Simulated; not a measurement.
# One arrangement of a pair

The pair of CH₂O (SMILES C=O, atoms 1–4) and OCS (SMILES O=C=S, atoms 5–7), both closed shells, in one local arrangement (a lower one may exist), relaxed at PBE0-D4/def2-TZVP:

```xyz
7
angstrom
C 0.0762 -0.0546 -1.5965
O 0.9338 -0.2289 -0.7812
H -0.9653 0.1881 -1.3058
H 0.2795 -0.1261 -2.6833
O 1.1074 -0.1951 2.4482
C 0.0248 0.0442 2.1442
S -1.4563 0.3724 1.7744
```

Computed with an electronic-structure code (basis: def2-TZVPPD, with def2-QZVPPD for the basis limit); correlated methods freeze the cores. B3LYP uses VWN-RPA correlation. Extrapolation: Hartree–Fock as exp(−7.88 √X), correlation as X^−2.97. Interaction energies count from these two fragments, frozen as in the pair, with the counterpoise correction; negative means bound.

Q: What is the interaction energy by CCSD(T) at an estimated basis limit (MP2 extrapolated from triple and quadruple zeta, plus CCSD(T) − MP2 in triple zeta)? (To be estimated.)

A: The calculation gives: -1.89 kcal/mol. Hartree–Fock alone gives 0.00 kcal/mol at the basis limit. It counts from the two fragments frozen as in the pair.

The same quantity by other methods in triple zeta, and each one's difference from that estimate:
```csv
method,E_int (kcal/mol),difference
PBE-D4,-1.99,-0.10
revPBE-D4,-1.77,0.12
BLYP-D4,-1.81,0.08
r2SCAN-D4,-1.86,0.03
B97M-V,-1.89,0.00
PBE0-D4,-1.89,0.00
B3LYP-D4,-1.93,-0.04
HSE06-D4,-1.87,0.02
wB97X-V,-1.97,-0.08
wB97M-V,-1.92,-0.02
B2PLYP,-0.88,1.01
HF,0.01,1.90
MP2,-1.75,0.14
CCSD,-1.33,0.56
CCSD(T),-1.60,0.29
```
Differences are method less estimate.

Basis-set superposition shift (counterpoise-corrected less uncorrected): CCSD(T) 0.46; MP2 0.45; HF 0.04; PBE0-D4 0.04; wB97M-V 0.05 kcal/mol.

The T1 diagnostic stays at or below 0.020.

For scale, one of the runs: CCSD(T)/def2-TZVPPD, 239 basis functions, launched by `dft run in.yaml --threads 4 --pin off --events-out ev --progress --plain --max-ram 9574MiB`. The run took 67 s on 4 CPU threads of an Intel Xeon Platinum 8259CL (shared host), with 4.6 GiB of host memory at its peak.
